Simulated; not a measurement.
Born–Oppenheimer molecular dynamics of C₃H₇FOS (13 atoms, charge 0, multiplicity 1). It starts from a relaxed structure.

Theory: RKS B3LYP/STO-3G.

```
ensemble             : NVT, Nosé–Hoover chain
time step            : 0.5 fs
steps asked          : 250
set temperature      : 400 K
thermostat           : time constant 20 fs, chain length 1
temperature schedule : 62 steps to 400 K, then 188 steps to 1200 K
seed                 : 724675
```

Frames 0.5 fs apart, positions in Å, forces in eV/Å.

Velocities at 50.0 fs (Å/ps):

```
O 3.86 7.27 -4.58
C 6.36 4.91 0.04
S -4.59 -1.39 1.07
C 5.81 -3.18 0.44
C -8.36 -3.57 -0.46
F 0.05 -4.10 -3.15
H 11.03 -21.65 44.93
H -7.55 -4.63 5.38
H 24.66 -2.24 -16.93
H -6.08 24.39 -14.78
H 46.04 -6.60 4.78
H -34.57 31.10 21.84
H 4.88 7.48 52.56
```

```xyz
13
Properties=species:S:1:pos:R:3:forces:R:3 time_fs=50.0 energy_less_start_eV=0.675 T=628
O -0.636 -1.106 -0.819 0.05 -0.46 0.00
C 0.625 -0.753 -0.128 0.56 -1.46 -0.61
S 1.207 -2.130 1.007 -1.24 0.30 0.59
C 0.408 0.625 0.532 -0.81 2.73 -2.33
C -0.806 1.364 -0.358 1.10 -0.44 0.86
F -0.951 2.758 0.045 -0.08 -2.41 -0.81
H -0.399 -1.990 -1.312 0.11 0.45 0.37
H 1.438 -0.675 -0.902 -0.09 0.08 0.37
H 0.016 -2.177 1.774 1.24 0.19 -0.86
H 1.287 1.325 0.479 -0.27 -0.99 0.08
H 0.079 0.577 1.555 -0.37 -0.22 1.08
H -0.550 1.228 -1.493 -0.48 0.61 1.82
H -1.676 0.652 -0.106 0.28 1.62 -0.56
13
Properties=species:S:1:pos:R:3:forces:R:3 time_fs=50.5 energy_less_start_eV=0.639 T=669
O -0.634 -1.103 -0.822 0.14 -0.56 0.01
C 0.628 -0.750 -0.128 0.34 -1.52 -0.45
S 1.205 -2.130 1.008 -0.82 0.31 0.32
C 0.411 0.624 0.532 -0.64 2.95 -2.49
C -0.810 1.362 -0.358 1.07 -0.26 1.52
F -0.951 2.756 0.043 -0.08 -2.32 -0.74
H -0.393 -2.000 -1.289 0.03 0.49 0.34
H 1.434 -0.677 -0.899 0.13 0.10 0.20
H 0.030 -2.178 1.764 0.83 0.19 -0.60
H 1.284 1.336 0.472 -0.31 -1.10 0.07
H 0.102 0.573 1.559 -0.48 -0.20 1.16
H -0.568 1.244 -1.480 -0.37 0.39 1.36
H -1.673 0.658 -0.080 0.16 1.52 -0.67
13
Properties=species:S:1:pos:R:3:forces:R:3 time_fs=51.0 energy_less_start_eV=0.613 T=704
O -0.632 -1.099 -0.824 0.24 -0.63 0.04
C 0.631 -0.748 -0.128 0.10 -1.56 -0.26
S 1.202 -2.131 1.008 -0.29 0.34 -0.03
C 0.414 0.623 0.532 -0.58 3.07 -2.47
C -0.814 1.360 -0.358 1.05 -0.02 2.29
F -0.951 2.753 0.041 -0.09 -2.20 -0.66
H -0.387 -2.010 -1.265 -0.05 0.51 0.28
H 1.430 -0.679 -0.895 0.35 0.12 0.01
H 0.046 -2.179 1.753 0.31 0.19 -0.28
H 1.279 1.345 0.465 -0.29 -1.15 0.05
H 0.124 0.569 1.565 -0.54 -0.17 1.06
H -0.587 1.262 -1.463 -0.22 0.15 0.73
H -1.670 0.667 -0.055 0.00 1.36 -0.76
13
Properties=species:S:1:pos:R:3:forces:R:3 time_fs=51.5 energy_less_start_eV=0.612 T=722
O -0.630 -1.095 -0.826 0.33 -0.69 0.09
C 0.635 -0.747 -0.128 -0.14 -1.57 -0.08
S 1.200 -2.132 1.009 0.33 0.36 -0.43
C 0.416 0.623 0.531 -0.62 3.08 -2.28
C -0.818 1.358 -0.357 1.06 0.26 3.14
F -0.951 2.750 0.039 -0.08 -2.04 -0.56
H -0.382 -2.018 -1.240 -0.12 0.50 0.21
H 1.427 -0.681 -0.891 0.57 0.14 -0.17
H 0.063 -2.179 1.742 -0.30 0.19 0.09
H 1.274 1.350 0.458 -0.21 -1.14 0.03
H 0.145 0.565 1.575 -0.55 -0.13 0.82
H -0.607 1.280 -1.445 -0.06 -0.09 -0.04
H -1.666 0.680 -0.033 -0.20 1.15 -0.82
13
Properties=species:S:1:pos:R:3:forces:R:3 time_fs=52.0 energy_less_start_eV=0.647 T=715
O -0.628 -1.092 -0.829 0.43 -0.74 0.15
C 0.638 -0.745 -0.129 -0.37 -1.56 0.09
S 1.197 -2.132 1.010 1.00 0.39 -0.87
C 0.419 0.623 0.529 -0.74 2.99 -1.95
C -0.821 1.356 -0.356 1.09 0.56 4.01
F -0.951 2.747 0.037 -0.08 -1.86 -0.46
H -0.376 -2.025 -1.214 -0.20 0.46 0.12
H 1.426 -0.683 -0.888 0.75 0.14 -0.33
H 0.079 -2.178 1.730 -0.96 0.18 0.51
H 1.269 1.354 0.450 -0.07 -1.06 0.01
H 0.165 0.560 1.586 -0.54 -0.07 0.44
H -0.627 1.298 -1.426 0.11 -0.33 -0.88
H -1.663 0.696 -0.011 -0.43 0.89 -0.83
13
Properties=species:S:1:pos:R:3:forces:R:3 time_fs=52.5 energy_less_start_eV=0.714 T=686
O -0.626 -1.089 -0.831 0.53 -0.76 0.21
C 0.642 -0.744 -0.129 -0.54 -1.51 0.20
S 1.195 -2.133 1.010 1.66 0.41 -1.30
C 0.421 0.625 0.527 -0.91 2.81 -1.54
C -0.825 1.354 -0.354 1.16 0.84 4.77
F -0.951 2.744 0.035 -0.06 -1.64 -0.34
H -0.371 -2.031 -1.187 -0.27 0.41 0.03
H 1.426 -0.684 -0.885 0.89 0.14 -0.45
H 0.094 -2.177 1.719 -1.62 0.17 0.92
H 1.263 1.354 0.443 0.11 -0.92 -0.02
H 0.183 0.554 1.598 -0.51 0.00 0.01
H -0.647 1.315 -1.409 0.26 -0.53 -1.69
H -1.662 0.714 0.008 -0.68 0.59 -0.81
13
Properties=species:S:1:pos:R:3:forces:R:3 time_fs=53.0 energy_less_start_eV=0.795 T=646
O -0.624 -1.085 -0.833 0.62 -0.78 0.28
C 0.645 -0.743 -0.129 -0.65 -1.44 0.26
S 1.192 -2.134 1.010 2.22 0.43 -1.66
C 0.424 0.626 0.525 -1.13 2.53 -1.09
C -0.828 1.353 -0.351 1.28 1.08 5.30
F -0.951 2.740 0.033 -0.04 -1.39 -0.21
H -0.366 -2.036 -1.160 -0.34 0.33 -0.07
H 1.429 -0.684 -0.884 0.95 0.14 -0.51
H 0.104 -2.176 1.710 -2.18 0.16 1.27
H 1.258 1.353 0.435 0.33 -0.73 -0.05
H 0.201 0.549 1.611 -0.48 0.08 -0.45
H -0.667 1.332 -1.396 0.36 -0.71 -2.32
H -1.661 0.734 0.026 -0.93 0.29 -0.75
13
Properties=species:S:1:pos:R:3:forces:R:3 time_fs=53.5 energy_less_start_eV=0.862 T=615
O -0.621 -1.082 -0.836 0.71 -0.78 0.35
C 0.648 -0.743 -0.129 -0.69 -1.34 0.23
S 1.190 -2.134 1.011 2.59 0.44 -1.90
C 0.426 0.628 0.522 -1.35 2.20 -0.67
C -0.831 1.351 -0.347 1.45 1.27 5.47
F -0.951 2.736 0.031 -0.02 -1.12 -0.07
H -0.362 -2.041 -1.133 -0.41 0.25 -0.17
H 1.433 -0.685 -0.883 0.93 0.12 -0.49
H 0.110 -2.174 1.704 -2.55 0.16 1.50
H 1.253 1.350 0.428 0.57 -0.50 -0.09
H 0.218 0.544 1.623 -0.47 0.16 -0.86
H -0.686 1.347 -1.389 0.41 -0.85 -2.64
H -1.663 0.754 0.043 -1.16 -0.01 -0.68
13
Properties=species:S:1:pos:R:3:forces:R:3 time_fs=54.0 energy_less_start_eV=0.892 T=609
O -0.619 -1.079 -0.838 0.80 -0.79 0.42
C 0.651 -0.742 -0.129 -0.65 -1.21 0.14
S 1.188 -2.135 1.011 2.69 0.44 -1.96
C 0.428 0.631 0.520 -1.56 1.83 -0.29
C -0.834 1.350 -0.342 1.61 1.40 5.21
F -0.951 2.732 0.029 0.01 -0.82 0.07
H -0.360 -2.045 -1.106 -0.48 0.16 -0.27
H 1.440 -0.685 -0.884 0.83 0.10 -0.40
H 0.109 -2.172 1.702 -2.65 0.16 1.57
H 1.249 1.345 0.420 0.80 -0.25 -0.12
H 0.234 0.539 1.632 -0.46 0.24 -1.21
H -0.705 1.360 -1.387 0.40 -0.98 -2.56
H -1.668 0.775 0.057 -1.34 -0.28 -0.60
13
Properties=species:S:1:pos:R:3:forces:R:3 time_fs=54.5 energy_less_start_eV=0.878 T=633
O -0.616 -1.076 -0.840 0.88 -0.81 0.48
C 0.654 -0.742 -0.129 -0.55 -1.07 -0.01
S 1.186 -2.135 1.011 2.50 0.43 -1.84
C 0.429 0.634 0.517 -1.73 1.45 0.00
C -0.836 1.349 -0.335 1.73 1.46 4.58
F -0.951 2.728 0.027 0.05 -0.51 0.21
H -0.358 -2.048 -1.079 -0.55 0.09 -0.35
H 1.449 -0.685 -0.886 0.66 0.08 -0.25
H 0.102 -2.170 1.704 -2.46 0.17 1.45
H 1.248 1.340 0.411 1.01 -0.02 -0.15
H 0.249 0.535 1.639 -0.46 0.31 -1.46
H -0.722 1.371 -1.392 0.35 -1.09 -2.11
H -1.676 0.795 0.071 -1.43 -0.49 -0.53
13
Properties=species:S:1:pos:R:3:forces:R:3 time_fs=55.0 energy_less_start_eV=0.833 T=679
O -0.613 -1.073 -0.843 0.96 -0.84 0.52
C 0.657 -0.742 -0.129 -0.40 -0.92 -0.21
S 1.185 -2.136 1.011 2.05 0.42 -1.55
C 0.430 0.637 0.514 -1.82 1.11 0.19
C -0.838 1.348 -0.328 1.74 1.44 3.69
F -0.951 2.723 0.025 0.10 -0.18 0.34
H -0.358 -2.051 -1.053 -0.61 0.02 -0.43
H 1.460 -0.685 -0.888 0.45 0.05 -0.07
H 0.090 -2.167 1.709 -2.02 0.19 1.17
H 1.249 1.335 0.402 1.15 0.16 -0.17
H 0.263 0.531 1.643 -0.48 0.38 -1.60
H -0.739 1.379 -1.402 0.29 -1.20 -1.39
H -1.688 0.815 0.083 -1.41 -0.64 -0.49
13
Properties=species:S:1:pos:R:3:forces:R:3 time_fs=55.5 energy_less_start_eV=0.780 T=732
O -0.610 -1.070 -0.845 1.02 -0.89 0.56
C 0.660 -0.743 -0.129 -0.23 -0.76 -0.42
S 1.183 -2.136 1.011 1.43 0.40 -1.15
C 0.431 0.641 0.511 -1.81 0.82 0.27
C -0.840 1.348 -0.319 1.62 1.34 2.70
F -0.951 2.719 0.022 0.15 0.15 0.46
H -0.359 -2.055 -1.028 -0.67 -0.02 -0.49
H 1.472 -0.684 -0.891 0.21 0.02 0.13
H 0.072 -2.163 1.717 -1.40 0.20 0.78
H 1.252 1.330 0.393 1.20 0.29 -0.19
H 0.276 0.529 1.643 -0.51 0.44 -1.63
H -0.756 1.385 -1.416 0.25 -1.29 -0.55
H -1.703 0.833 0.095 -1.26 -0.71 -0.49
```

Of the whole run (125 fs, mean temperature of the second half 1001 K): The conserved energy stayed within 0.76 meV per atom of its start (net change 0.22 meV per atom), so the integration is sound. The schedule's set-point averaged 934 K over the second half and the system 1001 K. A run of 0.12 ps of so small a system gives no equilibrium averages. Limits of this set-up: minimal basis.

The run took 5.1 min on 1 thread of Intel(R) Xeon(R) 6975P-C (Granite Rapids), on a shared host, peak memory 0.12 GiB.
